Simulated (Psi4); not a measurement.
# BH3F− (SMILES [H][B-]([H])([H])F), step by step, part 2 of 2

Psi4 1.11. Earlier steps stand in the parts before.

### 4 The energy at MP2-F12/cc-pVDZ-F12 (density fitting, density fitting for correlation) (run 3)

bfh3.inp reads:

```
memory 1600 mb

molecule {
  -1 1
  B
  F 1 1.462774
  H 1 1.253525 2 110.52429
  H 1 1.253518 3 108.39783 2 121.26886
  H 1 1.253526 4 108.39781 3 -117.46306
  symmetry c1
}

set globals {
  basis       cc-pVDZ-F12
  freeze_core true
}

energy('mp2-f12')
```

Command:

```bash
psi4 bfh3.inp bfh3.out -n 1
```

bfh3.out, shortened:

```text
[...]
  Running in c1 symmetry.
[...]
  Nuclear repulsion =   29.784109054410177
[...]
  Multiplicity = 1
[...]
  Nalpha       = 9
  Nbeta        = 9
[...]
    Number of basis functions: 87
[...]
   @DF-RHF iter   1:  -125.87744764911240   -8.98310e-01   4.34668e-03 ADIIS/DIIS
[...]
   @DF-RHF iter  10:  -125.94754011121891   -4.61853e-12   3.40709e-09 DIIS
[...]
    Orbital Energies [Eh]
    ---------------------
    Doubly Occupied:
       1A    -26.003139     2A     -7.355421     3A     -1.293300
       4A     -0.495603     5A     -0.387505     6A     -0.387505
       7A     -0.350621     8A     -0.186914     9A     -0.186914
[...]
  @DF-RHF Final Energy:  -125.94754011121891
   => Energetics <=
    Nuclear Repulsion Energy =             29.7841090544101768
    One-Electron Energy =                -238.1694531350834723
    Two-Electron Energy =                  82.4378039694543787
    Total Energy =                       -125.9475401112189132
[...]
 Multipole Moments:
 ------------------------------------------------------------------------------------
     Multipole            Electronic (a.u.)      Nuclear  (a.u.)        Total (a.u.)
 ------------------------------------------------------------------------------------
 L = 1.  Multiply by 2.5417464519 to convert [e a0] to [Debye]
 Dipole X            :         -0.0000143            0.0000039           -0.0000104
 Dipole Y            :          0.0000068           -0.0000065            0.0000003
 Dipole Z            :          4.3107126           -3.3492670            0.9614456
 Magnitude           :                                                    0.9614456
[...]
```

Wall time 20 s (1 thread of AMD EPYC 7B13 (Zen 3), shared host); peak memory 1.5 GiB.

### 5 Summary of results

This closing draws on all 2 parts.

| quantity | value |
| --- | --- |
| run 1, BP86/cc-pVTZ: total energy at the end | -126.60074 Eh |
| run 1, BP86/cc-pVTZ: HOMO energy | -0.07 eV |
| run 1, BP86/cc-pVTZ: LUMO energy | 6.93 eV |
| run 1, BP86/cc-pVTZ: HOMO–LUMO gap (to an unbound level, set by the basis) | 7.00 eV |
| run 2, BP86/cc-pVTZ: lowest harmonic wavenumber | 851 cm⁻¹ |
| run 2, BP86/cc-pVTZ: highest harmonic wavenumber | 2182 cm⁻¹ |
| run 2, BP86/cc-pVTZ: zero-point energy | 75.4 kJ/mol |
| run 2, BP86/cc-pVTZ: ideal-gas entropy at 600 K (symmetry number 3 as used) | 63.1 cal/(mol K) |
| run 3, MP2-F12/cc-pVDZ-F12: total energy | -126.41188 Eh |
| run 3, MP2-F12/cc-pVDZ-F12: HOMO energy (Hartree–Fock orbitals) | -5.09 eV |
| run 3, MP2-F12/cc-pVDZ-F12: LUMO energy (Hartree–Fock orbitals) | 4.69 eV |
| run 3, MP2-F12/cc-pVDZ-F12: HOMO–LUMO gap (to an unbound level, set by the basis) | 9.78 eV |
| run 3, MP2-F12/cc-pVDZ-F12: correlation energy (2 core orbitals frozen) | -459.8 mEh |

The optimisation (run 1, BP86/cc-pVTZ) took 6 steps and changed the energy by -0.042 eV. All 9 modes (run 2, BP86/cc-pVTZ) are real, so the shape is a minimum at this level.
